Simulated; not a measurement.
The input, for the program:

```yaml
crystal:
  periodic: [false, false, false]
  atoms:
    - {symbol: W, position_ang: [0.000000, 0.000000, 0.000000]}
    - {symbol: Cl, position_ang: [0.000000, 0.000000, 2.142800]}
basis:
  gaussian: {orbitals: def2-TZVPP}
total_charge: 1
magnetization: {spin_polarized: true, initial_magnetization: 2}
correlation: {method: ccsdt_q, electrons: outside_noble_gas}
```

```sh
$ dft run in.yaml --threads 2 --pin off --events-out ev --progress --plain --max-ram 24576MiB --backend cuda --devices 0, --max-vram 18GiB
```

The program prints:

```
1163 factors; integrals over basis functions are off by at most 1.6e-7 eV
mean field evaluation 1: about -14298.0858 eV, gradient 2.3e1 eV
mean field evaluation 2: about -14298.2572 eV, gradient 2.3e1 eV
mean field evaluation 4: about -14301.3366 eV, gradient 2.9e0 eV
mean field evaluation 8: about -14301.5603 eV, gradient 9.8e-1 eV
mean field evaluation 16: about -14301.6264 eV, gradient 3.5e-2 eV
mean field evaluation 32: about -14302.4956 eV, gradient 6.6e-1 eV
mean field evaluation 64: about -14301.6728 eV, gradient 1.1e0 eV
mean field evaluation 96: about -14301.6256 eV, gradient 9.5e-2 eV
mean field evaluation 128: about -14302.5145 eV, gradient 1.9e-1 eV
mean field evaluation 160: about -14302.5582 eV, gradient 9.4e-4 eV
...
cycle  39  -9.95559680 eV  change   -3.2e-6 eV  update   3.9e-6
cycle  40  -9.95559961 eV  change   -2.8e-6 eV  update   2.8e-6
cycle  41  -9.95560044 eV  change   -8.3e-7 eV  update   2.2e-6
cycle  42  -9.95560060 eV  change   -1.6e-7 eV  update   1.7e-6
cycle  43  -9.95560032 eV  change    2.8e-7 eV  update   1.3e-6
cycle  44  -9.95559981 eV  change    5.2e-7 eV  update   1.1e-6
cycle  45  -9.95559931 eV  change    5.0e-7 eV  update   7.3e-7
cycle  46  -9.95559860 eV  change    7.1e-7 eV  update   6.1e-7
cycle  47  -9.95559851 eV  change    8.5e-8 eV  update   4.2e-7
cycle  48  -9.95559846 eV  change    5.6e-8 eV  update   3.3e-7
perturbative correction -0.13948118 eV, -0.0051258388 hartree
WARN: the results are in doubt because among natural orbitals full CI differs from the method by +1.585 eV
Total energy: -14312.09552957 eV, -525.9598096249 hartree
In doubt: among natural orbitals full CI differs from the method by +1.585 eV
```

Ran on 2 threads of AMD EPYC 7R13 with a shared H100 80 GB, shared host: 2.9 min wall, 1.1 GiB peak host memory.
